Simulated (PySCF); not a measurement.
Constitutional and geometric isomers with formula C3H6O. All species are isolated molecules in the gas phase. One relaxed conformer stands for each flexible species; it need not be the lowest. Strings in code marks are SMILES.

These are B3LYP-D3(BJ)/def2-TZVP in PySCF 2.14.0 values and carry that method's errors. All candidates: neutral, multiplicity 1. B3LYP has the VWN-RPA correlation part, as in Gaussian. 

The HOMO–LUMO gap comes out as 7.09 eV and the HOMO comes out as -7.32 eV.

Task: Say which member has these values.
A. `C/C=C\O` (C–C–O–H torsion 180°)
B. `C1COC1`
C. `CCC=O` (C–C–C–O torsion 124°)
D. `C=CCO` (C–C–C–O torsion -128°, C–C–O–H torsion -169°)

Result: D, `C=CCO` (C–C–C–O torsion -128°, C–C–O–H torsion -169°). The others give `CCC=O` (C–C–C–O torsion 124°): 6.16 eV, -7.17 eV; `C/C=C\O` (C–C–O–H torsion 180°): 6.63 eV, -6.13 eV; `C1COC1`: 7.95 eV, -6.92 eV
